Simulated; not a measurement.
Input file for the program: R-B3LYP/def2-TZVPPD on H2O (SMILES O) with ghost functions, monomers drawn apart or pushed together. Files ending in .json are basis or fitting sets from the Basis Set Exchange.

Input:
```yaml
crystal:
  periodic: [false, false, false]
  atoms:
    - {symbol: O, position_ang: [0.24599637, 0.28892396, -0.05210332]}
    - {symbol: H, position_ang: [0.38210262, -0.47114322, -0.62652152]}
    - {symbol: H, position_ang: [-0.54111725, 0.08411645, 0.46665587]}
basis:
  gaussian:
    orbitals: def2-TZVPPD.json
    ghost_atoms:
      - {symbol: F, position_ang: [0.56991846, -0.85170084, 5.48088180]}
      - {symbol: C, position_ang: [0.17347394, 0.29312272, 4.86192057]}
      - {symbol: F, position_ang: [-1.07881581, 0.07953946, 4.33707023]}
      - {symbol: H, position_ang: [0.85124677, 0.51018541, 4.03782498]}
      - {symbol: H, position_ang: [0.09578311, 1.08730770, 5.60489816]}
hamiltonian:
  xc: {name: B3LYP}
scf: {lower_state_search: off}
```

The log:

```
WARN dft: RAYON_NUM_THREADS=1 ignored (pool sized by the plan → 1); use --threads N
Functional definition: B3LYP
these checks for a lower state are left out or cut short: stability, starts, cluster_reference, orbital_swaps, neighbouring_geometries, increment
integrals: 0.09 GiB planned
946 factors; their error is unknown
mean field: 0.88 GiB planned
mean field evaluation 1: about -2076.1354 eV, gradient 5.5e1 eV
mean field evaluation 2: about -2063.9544 eV, gradient 9.7e1 eV
mean field evaluation 4: about -2080.8352 eV, gradient 4.1e-1 eV
mean field evaluation 8: about -2080.8392 eV, gradient 1.5e-3 eV
mean field -2080.83922428 eV, -76.4694310489 hartree, gradient 3.3e-6 eV, S^2 0.000000; 0 other end points of the search recorded, 0 dependent functions left out
reference -2080.83941554 eV, -76.4694380776 hartree; 5, 5 occupied and 220, 220 virtual orbitals, 946 factors
Total energy: -2080.83941554 eV, -76.4694380776 hartree
Checks for a lower state left out: stability, starts, cluster_reference, orbital_swaps, neighbouring_geometries, increment
```

Self-consistency was reached.

Cost: very roughly 0.9 core-seconds.
